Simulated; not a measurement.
# CHSi (doublet): PBE, r2SCAN over a scan of the distance Si1–H3, 6-31G

How well do these functionals follow the top wave-function level for CHSi (doublet) over a scan of the distance Si1–H3?

Program: an electronic-structure code, Gaussian basis. Level of theory: 6-31G, all electrons in the functionals. These are calculated values, not measurements.

Plan: PBE, r2SCAN, at 1.225 Å; 1.331 Å; 1.500 Å; 1.667 Å; 1.817 Å; 2.120 Å; 2.368 Å; 2.730 Å; 3.285 Å; 4.045 Å; 4.998 Å.

24 further runs of the same task are left out: 5 for a known fault of the program, 16 that didn't finish, 3 set aside as unsound or not needed.

## 1. What is computed

The geometry derives from a PBE0/def2-TZVP stationary point (not a proven minimum). One bond is set to the value named and the two fragments are kept rigid.

3 atoms, charge 0, spin multiplicity 2.

Atoms are counted from 1 here; the program's logs count them from 0.

Bond lengths: Si1–C2 1.726 Å, Si1–H3 1.500 Å. Angles: C2–Si1–H3 180.0°.

No dispersion term is added.

The geometry shown and the zero of energy belong to the point 1.500 Å. The yardstick, FCI, and other wave-function levels (R restricted, U unrestricted, valence and pair active spaces) come from earlier runs.

## 2. PBE, 1.225 Å

in.yaml reads:

```yaml
crystal:
  periodic: [false, false, false]
  atoms:
    - {symbol: Si, position_ang: [0.000000, 0.000000, 0.167090]}
    - {symbol: C, position_ang: [0.000000, 0.000000, -1.559180]}
    - {symbol: H, position_ang: [0.000000, 0.000000, 1.392090]}
basis:
  gaussian: {orbitals: 6-31G}
magnetization: {spin_polarized: true, initial_magnetization: 1}
hamiltonian: {xc: {name: PBE}}
output: {orbitals: {seedname: orbitals}}
```

Run with:

```bash
$ dft run in.yaml --threads 1 --pin off --events-out ev --progress --plain --max-ram 2393MiB
```

After this run come: PBE, 1.331 Å; PBE, 1.500 Å; PBE, 1.667 Å; PBE, 1.817 Å; PBE, 2.120 Å; PBE, 2.368 Å; PBE, 2.730 Å; PBE, 3.285 Å; PBE, 4.045 Å; PBE, 4.998 Å; r2SCAN, 1.225 Å; r2SCAN, 1.331 Å; r2SCAN, 1.500 Å; r2SCAN, 1.667 Å; r2SCAN, 1.817 Å; r2SCAN, 2.120 Å; r2SCAN, 2.368 Å; r2SCAN, 2.730 Å; r2SCAN, 3.285 Å; r2SCAN, 4.045 Å; r2SCAN, 4.998 Å.

Before running them: what should the planned runs give, taken together? Wanted: span of the FCI curve; largest miss, PBE; largest miss, r2SCAN; largest miss, RCCSD(T); largest miss, UCCSD(T).

The runs gave:

```
              quantity                     value
 span of the FCI curve             33.1 kcal/mol
     largest miss, PBE  +15.9 kcal/mol (4.998 Å)
  largest miss, r2SCAN  +13.3 kcal/mol (4.998 Å)
largest miss, RCCSD(T)   +1.2 kcal/mol (3.285 Å)
largest miss, UCCSD(T)   +3.6 kcal/mol (2.368 Å)
```

What this shows: Of the functionals, r2SCAN keep the smallest largest miss at the points compared (at most 13.3 kcal/mol) and PBE strays most (15.9 kcal/mol, at 4.998 Å). PBE, r2SCAN clearly break the spin symmetry at some points (⟨S²⟩ up to 1.06 above the pure value), so energy there is bought with a mixed spin. Functionals and the yardstick converge differently with the basis, so part of each miss in 6-31G is the basis.

Time and hardware: 118 timed runs behind this (inputs of 3 atoms) needed 0.51 s to 5.7 min of wall time each (median 4.8 s), on one thread of Arm Neoverse V1. Of these: CCSD(T)/6-31G (21 runs), 1.4 to 5 s each; PBE/6-31G (11 runs), 1.4 to 6.5 s each; r2SCAN/6-31G (11 runs), 3.6 to 21 s each. Each time covers all that its run computed. The hosts were shared, so the times are rough. The program was a development build.
